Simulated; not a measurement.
Mulliken charges of C₃H₃NO (`c1cnoc1`) from r2SCAN/def2-TZVPP (PBE0-D4/def2-TZVP geometry).

```csv
atom,x (Å),y (Å),z (Å),charge (e)
C1,-0.449,0.324,0.551,-0.202
C2,0.930,0.004,0.565,0.047
N3,1.320,-0.532,-0.556,-0.168
O4,0.202,-0.582,-1.350,-0.108
C5,-0.834,-0.074,-0.683,0.096
H6,-1.047,0.772,1.325,0.108
H7,1.652,0.147,1.356,0.100
H8,-1.776,-0.059,-1.208,0.126
```

Question: By hand: the dipole of these point charges (1 e Å = 4.8032 D).

Answer: Σ q r = (-0.361, 0.171, 0.215) e Å, of length 0.454 e Å = 2.18 D.

Question: How does the dipole of the full density compare? (Estimate.)

Answer: Computed: (-0.441, 0.235, 0.331) e Å, 2.88 D; the point charges give 0.76 times that, at 6° from its direction.

Point charges leave out the atoms' own dipoles, such as those of lone pairs, and Mulliken's split depends on the basis, so the two needn't agree.

Wall-clock times of runs on this molecule (8 atoms): PBE0-D4/def2-TZVPP single point, 1.2 s; PBE0-D4/def2-TZVP relaxation, 10 s; PBE0-D4/def2-TZVP vibrational analysis, 50 s. They ran on 4 threads of Arm Neoverse V2. The hosts were shared, and the program was a development build.
